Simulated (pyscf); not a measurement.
PySCF, gas phase, ωB97X-D3(BJ)/def2-SVP geometries.

Question: PBE/def2-TZVP puts the barrier of `[O]=[Ru](=[O])(=[O])([OH])[SH]` → `[O]=[Ru](=[O])(=[O])=[O]` + `[SH2]` (elimination; singlet surface; Ru–S, H–O broken, H–S formed) at 37.4 kJ/mol and the reaction energy at -53.5 kJ/mol, from the reactant's lowest minimum found. What do r²SCAN/def2-TZVP, M06-2X/def2-TZVP, ωB97M-D3(BJ)/def2-TZVP give on the same structures?

Answer: r²SCAN: ΔE‡ = 46.6 kJ/mol, ΔE = -47.3 kJ/mol; M06-2X: ΔE‡ = 82.8 kJ/mol, ΔE = -44.8 kJ/mol; ωB97M-D3(BJ): ΔE‡ = 77.1 kJ/mol, ΔE = -58.9 kJ/mol. PBE's barrier lies under all of them, by 9.2 to 45.4 kJ/mol. Its reaction energy lies among theirs. On the reactant side the descent ends in a point that may be a rotor saddle (no frequency run), 11.3 kJ/mol over the lowest minimum found and 68.3 kJ/mol under the saddle at ωB97X-D3(BJ)/def2-TZVP. One saddle was located; it need not be the lowest between these sides. 2 of the closed-shell references are unstable towards spin polarisation; treat their single-reference values with care. Elements past Kr carry the def2 core potentials, without spin-orbit coupling.
